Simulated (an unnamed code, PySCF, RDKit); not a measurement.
H2O (SMILES O) and CH4 (SMILES C) are pulled apart as rigid monomers along the line of their centres of mass, from the B3LYP-D3(BJ)/def2-TZVP minimum. Starting geometry (charge 0, multiplicity 1):
```xyz
8

O     -0.11786     0.47641    -0.54996
H      0.71182     0.02538    -0.36267
H     -0.44368     0.75883     0.31091
C     -0.01156    -0.11301     2.89012
H      0.99656     0.20099     2.62119
H     -0.67512     0.75185     2.89036
H     -0.37225    -0.85411     2.17802
H      0.00284    -0.54893     3.88768
```

Interaction energies with rigid monomers; basis-set methods are counterpoise corrected unless marked otherwise.

Rows in 3-21G, 6-311+G**, 6-31G* carry no dispersion term and start afresh at each structure (6-31G* with six Cartesian d functions).

Programs: unnamed code; PySCF for 3-21G rows, 6-311+G** rows, 6-31G* rows; RDKit for the force fields. Values without a source in brackets are computed.

| H3···C4 (Å) | UFF (meV) | HF/3-21G (no counterpoise) (meV) | HF/6-31G* (no counterpoise) (meV) | HF/aug-cc-pVTZ (meV) | B3LYP/6-311+G** (no counterpoise) (meV) |
|---|---|---|---|---|---|
| 2.49 | 91.0 | -18.0 | [?] | 62.0 | 25.7 |
| 2.76 | -6.8 | -30.6 | -10.4 | 15.4 | -4.2 |
| 3.16 | -21.4 | -21.9 | -15.4 | -3.4 | -10.1 |
| 3.84 | -10.6 | -8.4 | -7.2 | -4.5 | -5.5 |
| 4.94 | -2.9 | [?] | -1.9 | -1.8 | -2.1 |

Problem. What belongs in the gaps?

Solution. 
- 4.94, HF/3-21G (no counterpoise) (meV): -2.2
- 2.49, HF/6-31G* (no counterpoise) (meV): 24.2
